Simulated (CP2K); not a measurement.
**CH3B (SMILES B[CH]) at GFN1-xTB**

What is the energy change on altering one bond length of CH3B at GFN1-xTB? 

The results are computed with CP2K 2026.2.

1 further run of the same task is left out (it didn't finish).

### Step 1. The molecule

CH3B has 5 atoms, charge 0, and is taken as a triplet. As SMILES, `B[CH]`. The shape is that of a GFN2-xTB optimisation.

Bond lengths: B1–C2 1.463 Å, B1–H3 1.182 Å, B1–H4 1.174 Å, C2–H5 1.068 Å. Angles: B1–C2–H5 150.8°, C2–B1–H3 120.4°, C2–B1–H4 121.9°, H3–B1–H4 117.7°.

### Step 2. Energy and forces at GFN1-xTB

Input file qs.inp:

```
&GLOBAL
  PROJECT_NAME qs
  RUN_TYPE ENERGY_FORCE
  PRINT_LEVEL MEDIUM
&END GLOBAL

&FORCE_EVAL
  METHOD QUICKSTEP
  &DFT
    MULTIPLICITY 3
    UNRESTRICTED_KOHN_SHAM T
    &QS
      METHOD XTB
      EPS_DEFAULT 1.0E-10
      &XTB
        GFN_TYPE 1
        CHECK_ATOMIC_CHARGES F
      &END XTB
    &END QS
    &POISSON
      PERIODIC NONE
      POISSON_SOLVER ANALYTIC
    &END POISSON
    &SCF
      SCF_GUESS ATOMIC
      EPS_SCF 1.0E-07
      MAX_SCF 40
      &OT
        MINIMIZER DIIS
        PRECONDITIONER FULL_SINGLE_INVERSE
      &END OT
      &OUTER_SCF
        EPS_SCF 1.0E-07
        MAX_SCF 5
      &END OUTER_SCF
    &END SCF
    &PRINT
      &MOMENTS
        PERIODIC F
        REFERENCE COM
        MAX_MOMENT 1
      &END MOMENTS
      &MO_CUBES
        NLUMO 1
        NHOMO -1
        WRITE_CUBE F
      &END MO_CUBES
      &HIRSHFELD OFF
      &END HIRSHFELD
    &END PRINT
  &END DFT
  &SUBSYS
    &CELL
      ABC 10.4 10.5 9.8
      PERIODIC NONE
    &END CELL
    &COORD
      SCALED T
      B    0.45873269   0.44774286   0.49601173
      C    0.54142404   0.56021429   0.48880663
      H    0.46295385   0.37947143   0.59174439
      H    0.38640865   0.42190095   0.40825561
      H    0.61359135   0.62052857   0.53164847
    &END COORD
  &END SUBSYS
  &PRINT
    &FORCES ON
    &END FORCES
  &END PRINT
&END FORCE_EVAL
```

The run is started by

```
$ OMP_NUM_THREADS=1 cp2k.psmp -i qs.inp -o qs.out
```

What it wrote, shortened:

```text
CP2K| version string:                                       CP2K version 2026.2
[...]
 GLOBAL| Method name                                                        CP2K
[...]
 GLOBAL| Run type                                                   ENERGY_FORCE
[...]
                             - Atoms:                                          5
[...]
                             - Spherical basis functions:                     14
[...]
 Number of electrons:                                                          6
[...]
     1 OT DIIS     0.80E-01    0.0     0.00610518        -4.9211124871 -4.92E+00
[...]
    12 OT DIIS     0.80E-01    0.0     0.00000008        -4.9218271514 -2.06E-12
  *** SCF run converged in    12 steps ***
[...]
 TB_DIPOLE| Moment [Debye]          0.25785256       0.19486780       0.17141432
 TB_DIPOLE| Derivative [a.u.]       0.00000000       0.00000000       0.00000000
[...]
 ENERGY| Total FORCE_EVAL ( QS ) energy [hartree]             -4.921827151390097
 FORCES| Atomic forces [hartree/bohr]
 FORCES|   Atom     x               y               z               |f|
 FORCES|      1  9.97662063E-03  1.31642513E-02 -1.28587580E-04   1.65180812E-02
 FORCES|      2 -6.52110485E-03 -5.50817886E-03 -3.65023916E-03   9.28380788E-03
 FORCES|      3 -7.42495395E-04 -5.28043706E-03  5.20875192E-03   7.45422105E-03
 FORCES|      4 -3.75133248E-03 -1.91628706E-03 -3.62556553E-03   5.55782124E-03
 FORCES|      5  1.03831210E-03 -4.59348288E-04  2.19564036E-03   2.47182715E-03
 FORCES| Sum    -1.45066251E-16 -1.80953343E-16 -2.55871713E-17
 FORCES| Total atomic force                                       2.33330308E-16
[...]
```

Run time: 0.76 s. Hardware: 1 thread of Arm Neoverse N1, shared host; peak memory 0.15 GiB.

### Step 3. The distorted shape

Input file job.inp:

```
&force_eval
  method QUICKSTEP
  &dft
    charge 0
    multiplicity 3
    unrestricted_kohn_sham T
    &qs
      method XTB
      eps_default 1.0E-10
      &xtb
        gfn_type 1
        check_atomic_charges F
      &end xtb
    &end qs
    &poisson
      periodic NONE
      poisson_solver ANALYTIC
    &end poisson
    &scf
      scf_guess ATOMIC
      eps_scf 1.0E-07
      max_scf 40
      &ot ON
        minimizer DIIS
        preconditioner FULL_SINGLE_INVERSE
      &end ot
      &outer_scf
        eps_scf 1.0E-07
        max_scf 5
      &end outer_scf
    &end scf
    &print
      &moments
        periodic F
        reference COM
        max_moment 1
      &end moments
      &mo_cubes
        nlumo 1
        nhomo -1
        write_cube F
      &end mo_cubes
      &hirshfeld OFF
      &end hirshfeld
    &end print
  &end dft
  &subsys
    &cell
      abc [angstrom] 10.3 10.4 9.8
      periodic NONE
    &end cell
    &coord
      SCALED T
      B    0.46250801   0.45291971   0.49601173
      C    0.53765024   0.55511394   0.48952735
      H    0.46677015   0.38399183   0.59174439
      H    0.38948180   0.42682933   0.40825561
      H    0.61051820   0.61600817   0.53236918
    &end coord
  &end subsys
  &print
    &forces ON
    &end forces
  &end print
&end force_eval
&global
  project job
  run_type ENERGY_FORCE
  print_level MEDIUM
&end global
```

The run is started by

```
$ OMP_NUM_THREADS=1 cp2k.psmp -i job.inp > job.out 2>&1
```

What it wrote, shortened:

```text
CP2K| version string:                                       CP2K version 2026.2
[...]
 GLOBAL| Method name                                                        CP2K
[...]
 GLOBAL| Run type                                                   ENERGY_FORCE
[...]
                             - Atoms:                                          5
[...]
                             - Spherical basis functions:                     14
[...]
 Number of electrons:                                                          6
[...]
     1 OT DIIS     0.80E-01    0.0     0.00583105        -4.9046033738 -4.90E+00
[...]
    13 OT DIIS     0.80E-01    0.0     0.00000009        -4.9052643490 -4.10E-13
  *** SCF run converged in    13 steps ***
[...]
 TB_DIPOLE| Moment [Debye]          0.28377877       0.21740106       0.18513065
 TB_DIPOLE| Derivative [a.u.]       0.00000000       0.00000000       0.00000000
[...]
 ENERGY| Total FORCE_EVAL ( QS ) energy [hartree]             -4.905264348991339
 FORCES| Atomic forces [hartree/bohr]
 FORCES|   Atom     x               y               z               |f|
 FORCES|      1 -7.41193274E-02 -9.99018624E-02  3.84449891E-03   1.24454156E-01
 FORCES|      2  8.49597056E-02  1.18396556E-01 -9.09021522E-03   1.46008658E-01
 FORCES|      3 -4.85947205E-03 -1.29577485E-02  8.00296761E-03   1.59864069E-02
 FORCES|      4 -8.39142834E-03 -7.69587324E-03 -3.95543157E-03   1.20535461E-02
 FORCES|      5  2.41052214E-03  2.15892771E-03  1.19818027E-03   3.45068425E-03
 FORCES| Sum     2.16840434E-17 -9.97465999E-18 -3.01408204E-17
 FORCES| Total atomic force                                       3.84468547E-17
[...]
```

Run time: 0.75 s. Hardware: 1 thread of Arm Neoverse N1, shared host; peak memory 0.15 GiB.

### Step 4. What came out

Level: GFN1-xTB.

```
                                                         quantity         value
                                        first shape: total energy   -4.92183 Eh
           first shape: dipole moment (from atomic charges alone)        0.37 D
                  first shape: HOMO energy (highest over α and β)      -9.78 eV
                                   first shape: dispersion energy  -1.80 kJ/mol
                            first shape: largest force on an atom    0.849 eV/Å
                                    distorted shape: total energy   -4.90526 Eh
       distorted shape: dipole moment (from atomic charges alone)        0.40 D
              distorted shape: HOMO energy (highest over α and β)      -9.54 eV
                               distorted shape: dispersion energy  -1.81 kJ/mol
                        distorted shape: largest force on an atom    7.508 eV/Å
energy change with the B1–C2 bond shortened from 1.463 to 1.316 Å      0.451 eV
```

In words: With the B1–C2 bond shortened from 1.463 to 1.316 Å the energy rises by 0.45 eV (43.5 kJ/mol). The first shape isn't relaxed at this level, so the change isn't measured from a minimum. The largest force (first shape) is 0.85 eV/Å: the shape isn't a stationary point for this species at this level. The dipole (first shape) comes from point charges on the atoms alone, without atomic dipoles, so it is partial. The dipole (distorted shape) comes from point charges on the atoms alone, without atomic dipoles, so it is partial.
